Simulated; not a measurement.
What does this script print? It uses an electronic-structure code, Python API.

The script, `run_conformers.py`:
```python
"""Conformer energies of C4H11N."""

import dft as az
from rdkit import Chem
from rdkit.Chem import AllChem

rd = Chem.AddHs(Chem.MolFromSmiles("CCCNC"))
ids = list(AllChem.EmbedMultipleConfs(rd, numConfs=20, randomSeed=420, pruneRmsThresh=0.4))
field = [energy for _, energy in AllChem.MMFFOptimizeMoleculeConfs(rd)]
distinct = {round(e, 2): i for i, e in zip(ids, field)}
chosen = sorted(distinct.items())[:3]
found = []
for force_field, index in chosen:
    geometry = az.Crystal.molecule()
    for atom, xyz in zip(rd.GetAtoms(), rd.GetConformer(index).GetPositions()):
        geometry = geometry.atom(atom.GetSymbol(), xyz.round(5).tolist())
    job = geometry.calculation().basis(gaussian="def2-SVP").functional("PBE", dispersion="d4")
    found.append(job.run(threads=1).report["free_energy_ev"])
print("conformer   MMFF (kcal/mol)   this level (kJ/mol)")
for (force_field, index), e in zip(chosen, found):
    print(f"{index:9d} {force_field - chosen[0][0]:17.2f} {96.485332 * (e - min(found)):17.3f}")
```

Running `python run_conformers.py` prints:
```text
conformer   MMFF (kcal/mol)   this level (kJ/mol)
        0              0.00             2.801
        5              0.37             0.000
        3              0.64             1.553
```

The conformers keep their force-field geometries. The whole script took 12 s on 1 thread of Arm Neoverse V1, with other jobs on the host, peak memory 0.28 GiB.
